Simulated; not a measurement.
Mulliken charges of C₃H₄ClNO, SMILES `ClC1=NCCO1` from ωB97M-V/def2-TZVPP (PBE0-D4/def2-TZVP geometry).

| atom | x (Å) | y (Å) | z (Å) | charge (e) |
| --- | --- | --- | --- | --- |
| Cl1 | -2.418 | -0.577 | 1.790 | 0.004 |
| C2 | -1.131 | -0.285 | 0.719 | 0.159 |
| N3 | -1.188 | -0.404 | -0.531 | -0.223 |
| C4 | 0.145 | -0.054 | -1.013 | -0.073 |
| C5 | 0.946 | 0.301 | 0.255 | -0.040 |
| O6 | 0.003 | 0.100 | 1.327 | -0.244 |
| H7 | 0.076 | 0.782 | -1.712 | 0.100 |
| H8 | 0.573 | -0.901 | -1.556 | 0.100 |
| H9 | 1.275 | 1.341 | 0.289 | 0.109 |
| H10 | 1.801 | -0.353 | 0.433 | 0.109 |

Problem. By hand: the dipole of these point charges (1 e Å = 4.8032 D).

Solution. Σ q r = (0.426, 0.106, -0.268) e Å, of length 0.514 e Å = 2.47 D.

Problem. How does the dipole of the full density compare? (Estimate.)

Solution. Computed: (0.531, 0.148, -0.119) e Å, 2.71 D; the point charges give 0.91 times that, at 19° from its direction.

Point charges leave out the atoms' own dipoles, such as those of lone pairs, and Mulliken's split depends on the basis, so the two needn't agree.

Wall times of runs on this molecule (10 atoms): PBE0-D4/def2-TZVPP single point, 3.7 s; B97M-V/def2-TZVPP single point, 10 s; PBE0-D4/def2-TZVP relaxation, 26 s; PBE0-D4/def2-TZVP vibrational analysis, 2.5 min. They ran on 4 threads of Arm Neoverse V2. The hosts were shared, so the times are rough. The program was a development build.
